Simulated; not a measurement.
## HCN ··· CS₂

The pair of HCN (SMILES C#N, atoms 1–3) and CS₂ (SMILES S=C=S, atoms 4–6), both closed shells, in one local arrangement (a lower one may exist), relaxed at PBE0-D4/def2-TZVP:

C1  (-0.146, 0.045, -1.761)
N2  (0.263, 1.114, -1.808)
H3  (-0.526, -0.953, -1.707)
S4  (-0.433, -1.502, 1.606)
C5  (0.138, -0.066, 1.763)
S6  (0.704, 1.362, 1.907)
(Å)

Program: an electronic-structure code. Basis: def2-TZVPPD, with def2-QZVPPD for the basis limit. Cores are frozen in the correlated methods. B3LYP uses VWN-RPA correlation. Extrapolation: Hartree–Fock as exp(−7.88 √X), correlation as X^−2.97. Interaction energies count from these two fragments, frozen as in the pair, with the counterpoise correction; negative means bound.

(1) What is the interaction energy by CCSD(T) at an estimated basis limit (MP2 extrapolated from triple and quadruple zeta, plus CCSD(T) − MP2 in triple zeta)? (Judge from chemistry; the value comes from the calculation.)

(2) Which atoms make the shortest contact between the fragments?

The T1 diagnostic stays at or below 0.021.

## Answers

(1) The calculation gives: -6.4 kJ/mol. Hartree–Fock alone gives 2.6 kJ/mol at the basis limit, so without correlation the pair would not bind at this distance. It counts from the two fragments frozen as in the pair.

The same quantity by other methods in triple zeta, and each one's difference from that estimate:
| method | E_int (kJ/mol) | difference |
| --- | --- | --- |
| PBE-D4 | -7.3 | -1.0 |
| revPBE-D4 | -6.9 | -0.5 |
| BLYP-D4 | -6.6 | -0.2 |
| r2SCAN-D4 | -5.8 | 0.6 |
| B97M-V | -5.7 | 0.6 |
| PBE0-D4 | -6.8 | -0.4 |
| B3LYP-D4 | -6.8 | -0.5 |
| HSE06-D4 | -6.7 | -0.4 |
| wB97X-V | -6.0 | 0.3 |
| wB97M-V | -5.9 | 0.4 |
| B2PLYP | -2.2 | 4.2 |
| HF | 2.7 | 9.0 |
| MP2 | -7.4 | -1.0 |
| CCSD | -3.7 | 2.7 |
| CCSD(T) | -5.1 | 1.3 |
Differences are method less estimate.

(2) H3 and S4, 3.36 Å apart.

Basis-set superposition shift (counterpoise-corrected less uncorrected): CCSD(T) 1.7; MP2 1.7; HF 0.2; PBE0-D4 0.2; wB97M-V 0.2 kJ/mol.

For scale, one of the runs: CCSD(T)/def2-TZVPPD, 230 basis functions, launched by `dft run in.yaml --threads 4 --pin off --events-out ev --progress --plain --max-ram 9574MiB`. The run took 98 s on 4 CPU threads of an Arm Neoverse V1 (shared host), with 3.8 GiB of host memory at its peak.
